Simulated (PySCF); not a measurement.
# Identify the compound

An unknown has the formula C$_{5}$H$_{5}$N. Its calculated NMR data are:

1H NMR (600 MHz, computed): δ 2.52 (m, 1H), 1.78 (m, 2H), 0.88 (m, 2H).

13C{1H} NMR (computed): δ 123.6 (C), 37.9 (CH2), 16.5 (CH), -6.6 (C).

Computed data (PySCF 2.14): σ from GIAO-PBE0/pcSseg-1, geometry from GFN2-xTB. Averaged over atoms made equivalent by symmetry, fast rotation or ring inversion, non-relativistic Hamiltonian, one conformer, no solvent.

Chemical shifts δ = σref − σ; 1H and 13C against TMS, all at this level.

Question: Which candidate is it?
A. N#C[C@]12C[C@H]1C2
B. C=C/C=C\C#N
C. CC#CCC#N
D. N#C[C@H]1[C@H]2C[C@@H]12

Answer: A. 

1. Rings plus π bonds: 4 (2 rings in the answer).
2. 4 carbon signals for 5 carbons: some carbons are equivalent by symmetry or fast rotation.
3. Carbon types of the structure: 2 × C, 1 × CH, 2 × CH2, which accounts for all hydrogens.
4. δC 123.6: nitrile carbon; this is the usual window of a C≡N carbon, which has no attached hydrogen.
5. δC 37.9, 16.5, -6.6: three-membered-ring carbon.
6. δH 2.52, 1.78, 0.88: hydrogen on a three-membered-ring carbon.

The others: C=C/C=C\C#N would give 5 carbon signals, not 4; CC#CCC#N would give 5 carbon signals, not 4; N#C[C@H]1[C@H]2C[C@@H]12 would give 4 signals for carbon-bound and other non-exchanging H, not 3.

Shifts are as computed. Against solution values, carbons near 30 ppm lie about +3 ppm off and those near 130 ppm about +5 ppm (rms about the fit 2.1 ppm; single classes can miss by 10 ppm). Of 1328 compounds with measured shifts, 309 miss one by over three times the rms of a fit or turn the order of signals round; such compounds aren't used in these exercises. Signals without a measured value on file couldn't be tested in this way; 1H shifts scatter by 0.2 ppm about their fit, and single ones miss by 0.5 ppm. No couplings were computed; multiplicities are counted from neighbouring protons, with m where these are inequivalent, close in shift, in a saturated or five-membered ring or joined by F or P, and br s for small geminal =CH2 splittings.

Timing: 4 timed runs behind this (PBE0/pcSseg-1 NMR shielding; inputs of 11 atoms) needed 7.4 to 20 s of wall time each, on one thread of various Arm Neoverse and Intel Xeon processors (where recorded). Some hosts were shared with other jobs, which can slow a run.
